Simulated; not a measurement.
## Energy of Te in a hypothetical diamond structure (space group No. 227) less that of trigonal Te, by level of theory

No measured value is used here.

```json
[
 {"level (code)": "PBE", "value (meV/atom)": "421"},
 {"level (code)": "PBEsol", "value (meV/atom)": "(withheld)"},
 {"level (code)": "PBE-D3(BJ)", "value (meV/atom)": "560"},
 {"level (code)": "r²SCAN", "value (meV/atom)": "539"}
]
```

### Question
Some entries are withheld; supply them.

### Answer

- PBEsol, value (meV/atom): 505

Each level is taken at its own relaxed cell. The program's density-functional and Hartree–Fock values are scalar-relativistic unless marked +SOC, with PAW data made under PBE.
